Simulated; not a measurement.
Wavefunction ladder for `OC1CCS1`

Z-matrix (Å, degrees):
```
C
C 1 1.527
O 1 1.395 2 109.8
S 1 1.846 2 90.7 3 117.2
H 1 1.094 2 116.4 3 -127.7
C 2 1.532 1 96.8 3 -100.5
H 2 1.091 1 110.7 3 143.7
H 2 1.092 1 112.8 3 21.2
H 3 0.961 1 109.0 2 168.4
H 6 1.089 2 116.0 1 -133.8
H 6 1.090 2 113.9 1 97.4
```

Charge 0, multiplicity 1. Geometry: relaxed with PBE0-D4/def2-TZVP. It is one conformer, not always the lowest. Frozen core, restricted reference, the Gaussian-basis code of the program. CBS rows extrapolate triple and quadruple zeta; past MP2 they add the triple-zeta difference.

| basis | HF (Eh) | MP2 corr. | CCSD corr. | (T) | CCSD(T) total |
| --- | --- | --- | --- | --- | --- |
| def2-TZVPP | -589.54740 | -0.92091 | -0.96039 | ? | ? |
| def2-QZVPP | -589.56747 | ? | – | – | – |
| CBS(def2) | ? | -1.03812 | ? | as TZ | ? |

**Question.** Fill in the withheld values. (Best estimate.)

**Answer.** Computed: def2-TZVPP (T): -0.04218; def2-TZVPP CCSD(T) total: -590.54997; def2-QZVPP MP2 corr.: -0.98824; CBS(def2) HF (Eh): -589.57024; CBS(def2) CCSD corr.: -1.07760; CBS(def2) CCSD(T) total: -590.69002.

Wall times of runs on this molecule (11 atoms): PBE0-D4/def2-TZVPP single point, 2.9 s; MP2/def2-QZVPP single point, 24 s; PBE0-D4/def2-TZVP relaxation, 27 s; CCSD(T)/def2-TZVPP single point, 2.5 min. They ran on 4 threads of Arm Neoverse V1. The hosts were shared with other jobs. The program was a development build.
